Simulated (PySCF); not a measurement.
Predicted microwave data (PBE0-D3(BJ)/def2-SVP geometry optimisation, gas phase (PySCF 2.14.0)) for one isomer of C6H8:

```
Rotational constants : A = 20667, B = 1269, C = 1214 MHz
Dipole components    : |μa| = 0.00 D, |μb| = 0.00 D, |μc| = 0.00 D
Inertial defect      : -6.31 u·Å²
κ                    : -0.99
```

Task: Which structure is it? (One computed conformer of each.)
A. `CC=C=C=CC`
B. `C1(C)C=CC=C1`
C. `CC1=CCC=C1`

Result: A. It is CC=C=C=CC, a near-prolate asymmetric top, point group C2h. The candidates at the same level (rigid rotor, commonest isotopes):

| SMILES | A (MHz) | B (MHz) | C (MHz) | μa (D) | μb (D) | μc (D) | Δ (u·Å²) | point group | rotor |
| --- | --- | --- | --- | --- | --- | --- | --- | --- | --- |
| CC1=CCC=C1 | 7943 | 3259 | 2379 | 0.10 | 0.15 | 0.00 | -6.28 | Cs | asymmetric top |
| CC1C=CC=C1 | 7085 | 3552 | 2618 | 0.51 | 0.00 | 0.14 | -20.57 | Cs | asymmetric top |
| CC=C=C=CC | 20667 | 1269 | 1214 | 0.00 | 0.00 | 0.00 | -6.31 | C2h | near-prolate asymmetric top |

`CC1=CCC=C1` has B 157 % too high; `CC1C=CC=C1` has B 180 % too high. No structure here is proved a minimum.

Cost: 3 timed runs behind this (PBE0-D3(BJ)/def2-SVP geometry optimisation; inputs of 14 atoms) took 16 to 50 s of wall time each, on one thread of Intel Xeon Platinum 8488C (where recorded). Some hosts were shared with other jobs, which can slow a run.
